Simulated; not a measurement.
Mulliken charges of C$_{2}$H$_{4}$ClNO, SMILES `N/C(Cl)=C\O` from r2SCAN/def2-TZVPP (PBE0-D4/def2-TZVP geometry).

```tsv
atom	x (Å)	y (Å)	z (Å)	charge (e)
N1	0.766	0.955	0.047	-0.391
C2	0.307	-0.294	-0.392	0.107
Cl3	1.217	-1.179	-1.589	-0.146
C4	-0.821	-0.803	0.102	0.072
O5	-1.561	-0.166	1.024	-0.312
H6	0.820	1.635	-0.702	0.174
H7	1.675	0.900	0.492	0.174
H8	-1.219	-1.761	-0.203	0.103
H9	-1.095	0.667	1.203	0.217
```

Question: By hand: the dipole of these point charges (1 e Å = 4.8032 D).

Answer: Σ q r = (0.055, 0.166, 0.063) e Å, of length 0.186 e Å = 0.89 D.

Question: How does the dipole of the full density compare? (An estimate is asked.)

Answer: Computed: (0.191, 0.359, 0.084) e Å, 1.99 D; the point charges give 0.45 times that, at 12° from its direction.

Point charges leave out the atoms' own dipoles, such as those of lone pairs, and Mulliken's split depends on the basis, so the two needn't agree.

Wall-clock times of runs on this molecule (9 atoms): PBE0-D4/def2-TZVPP single point, 4.3 s; PBE0-D4/def2-TZVP relaxation, 40 s; PBE0-D4/def2-TZVP vibrational analysis, 3.1 min. They ran on 2 threads of Arm Neoverse V1. The hosts were shared, so the times are rough. The program was a development build.
